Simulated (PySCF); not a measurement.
A species of formula C6H8 has this rotational fingerprint, computed with PBE0/def2-SVPD in PySCF (dipole) on a GFN2-xTB geometry, gas phase:

| Item | Value |
| --- | --- |
| Rotational constants | A = 12484, B = 1435, C = 1357 MHz |
| Dipole components | \|μa\| = 0.37 D, \|μb\| = 0.02 D, \|μc\| = 0.05 D |
| Inertial defect | -20.40 u·Å² |
| κ | -0.99 |

Question: Which structure is it? (One computed conformer of each.)
A. `[CH2:1]=[CH:2][CH2:3][C:4]#[C:5][CH3:6]` with C1–C2–C3–C4 -119° (1-hexen-4-yne)
B. `[CH:1]#[C:2]/[CH:3]=[CH:4]\[CH2:5][CH3:6]` with C3–C4–C5–C6 122°
C. `[CH2:1]=[C:2]=[CH:3][C:4](=[CH2:5])[CH3:6]` with C2–C3–C4–C5 180° (4-methyl-1,2,4-pentatriene)
D. 2-methyl-1-penten-3-yne (`CC#CC(C)=C`)

Answer: A. It is C=CCC#CC, a near-prolate asymmetric top, point group C1. The candidates at the same level (rigid rotor, commonest isotopes):

| SMILES | A (MHz) | B (MHz) | C (MHz) | μa (D) | μb (D) | μc (D) | Δ (u·Å²) | point group | rotor |
| --- | --- | --- | --- | --- | --- | --- | --- | --- | --- |
| C#C/C=C\CC | 7606 | 2004 | 1709 | 0.85 | 0.02 | 0.13 | -22.87 | C1 | asymmetric top |
| C=CCC#CC | 12484 | 1435 | 1357 | 0.37 | 0.02 | 0.05 | -20.40 | C1 | near-prolate asymmetric top |
| C=C(C)C#CC | 8912 | 1787 | 1517 | 0.63 | 0.35 | 0.01 | -6.29 | – | near-prolate asymmetric top |
| C=C=CC(=C)C | 8394 | 2225 | 1799 | 0.31 | 0.32 | 0.00 | -6.50 | Cs | asymmetric top |

`C=C=CC(=C)C` has B 55 % too high; `C#C/C=C\CC` has B 40 % too high; `C=C(C)C#CC` has A 29 % too low. No structure here is proved a minimum.

Timing: 4 timed runs behind this (TDDFT PBE0/def2-SVPD; inputs of 14 atoms) needed 18 to 28 s of wall time each, on one thread of various Arm Neoverse and Intel Xeon processors. The hosts were shared with other jobs.
